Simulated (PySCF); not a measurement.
# How strong are the bonds of `CC[C@@H](C)CF` (C5H11F)?

Parent: `CC[C@@H](C)CF` (C5H11F). Atom numbers as in the mapped SMILES `[CH3:1][CH2:2][C@@H:3]([CH3:4])[CH2:5][F:6]`.

Level of theory: M06-2X/def2-TZVP single points in PySCF, grid level 3; every species was optimised with GFN2-xTB. Zero-point and thermal terms (298.15 K, 1 bar) come from unscaled GFN2-xTB harmonic frequencies, with soft modes damped to free rotors in the entropy.

| bond | r / Å | radicals | BDE(298 K) / kJ/mol | BDFE / kJ/mol | D₀ / kJ/mol | Dₑ / kJ/mol |
| --- | --- | --- | --- | --- | --- | --- |
| C3–C4 | 1.526 | `CC[CH]CF` + CH3• | 368 | 312 | 360 | 397 |
| C1–C2 | 1.524 | CH3• + `[CH2][C@@H](C)CF` | 375 | 321 | 367 | 405 |
| C3–H | 1.096 | `CC[C](C)CF` + H• | 398 | 359 | 391 | 430 |
| C2–H | 1.093 | `C[CH][C@@H](C)CF` + H• | 406 | 367 | 399 | 439 |
| C5–H | 1.095 | `CC[C@@H](C)[CH]F` + H• | 412 | 374 | 405 | 442 |
| C1–H | 1.087 | `[CH2]C[C@@H](C)CF` + H• | 415 | 377 | 407 | 449 |
| C4–H | 1.088 | `[CH2][C@H](CC)CF` + H• | 419 | 381 | 412 | 452 |
| C5–F6 | 1.375 | `[CH2][C@H](C)CC` + F• | 480 | 434 | 474 | 494 |

Homolysis to relaxed radicals in the gas phase; the table need not hold every single bond outside rings.

Lowest value: C3–C4 (368 kJ/mol); strongest: C5–F6 (480 kJ/mol).

Note: the order of C3–C4 and C1–C2, of C3–H and C2–H, of C2–H and C5–H, of C5–H and C1–H and of more pairs is undecided: the gaps lie inside the method's error (some 20 kJ/mol, one structure a species).

Run time: the PySCF run behind this (17 atoms in its input) took 6.4 min of wall time on one thread of Arm Neoverse V2, with a peak memory of 0.96 GiB. The host was shared, so the time is rough.
